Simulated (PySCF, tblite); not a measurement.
**A complex of PH2F and bromide**

A gas-phase complex of PH2F and bromide; charge -1, singlet. The structure comes from a short search (6 tight-binding starts) and was relaxed by PBE0-D3(BJ)/def2-TZVPD; another way of binding may lie lower. No frequency run checks that it is a minimum.

Parts: 1 = PH2F (FP), atoms 1–4; 2 = bromide ([Br-]), atoms 5, charge -1.

```tsv
atom	part	x (Å)	y (Å)	z (Å)
F1	1	1.333	-0.053	-0.196
P2	1	-0.156	-0.626	0.408
H3	1	-0.454	-1.326	-0.788
H4	1	-0.855	0.542	0.015
Br5	2	-2.810	-1.380	0.882
```

```
 contact    kind (by geometry)  distance (Å)  angle (°)
P2···Br5  short pnictogen bond         2.800        168
```

Interaction energies are complex less parts, with the parts frozen as they stand in it; counterpoise-corrected, in kcal/mol (PySCF).

(1) Give the interaction energy at each level run.

(2) What holds them together? Decompose the wB97M-D3(BJ)/def2-TZVPD energy: frozen parts, their antisymmetrised product, then relaxation.

The parts were also relaxed and run alone, at the levels used for the complex: shieldings by PBE0/aug-pcSseg-2; core levels by delta-SCF with SCAN, aug-pcX-2 on the ionised atom and aug-pcseg-1 elsewhere, spin-free X2C (2p3/2 is the spin-free 2p value less a third of a first-order spin-orbit splitting).

Values alone: F1–P2 bond (Å): 1.608; shielding of P2 (ppm): 204.1; shielding of Br5 (ppm): 3127.3; shielding of F1 (ppm): 506.5; F1 1s core level (eV): 692.91; P2 2p3/2 core level (eV): 138.74.

(3) How do these values change when the complex forms?

## Answers

(1) 
```tsv
level	interaction	superposition error removed
wB97M-D3(BJ)/def2-TZVPD	-18.36	-0.16
PBE0-D3(BJ)/def2-TZVPD	-21.50	-0.18
```

(2) electrostatic -36.2, Pauli repulsion +45.3, orbital relaxation -26.3, dispersion correction -1.3 kcal/mol, which sum to the value before the counterpoise correction; the Pauli term holds the exchange-correlation of the frozen density too. Of the attraction, 57 % is electrostatic, 41 % is orbital relaxation, 2 % is dispersion correction.

(3) 
```tsv
property	alone	in the complex	change
F1–P2 bond (Å)	1.608	1.706	+0.098
shielding of P2 (ppm)	204.1	366.0	+161.9
shielding of Br5 (ppm)	3127.3	2808.5	-318.8
shielding of F1 (ppm)	506.5	350.8	-155.7
F1 1s core level (eV)	692.91	686.50	-6.41
P2 2p3/2 core level (eV)	138.74	132.76	-5.98
```

Shieldings and excitations lack spin-orbit coupling, which matters at and next to atoms heavier than Zn.

Run times: 5 timed runs behind this (inputs of 5 atoms) took 4.8 to 55 s of wall time each (median 25 s), on one thread of Arm Neoverse N1. Of these: PBE0/aug-pcSseg-2 NMR shielding in PySCF, 55 s. The hosts were shared, so the times are rough.
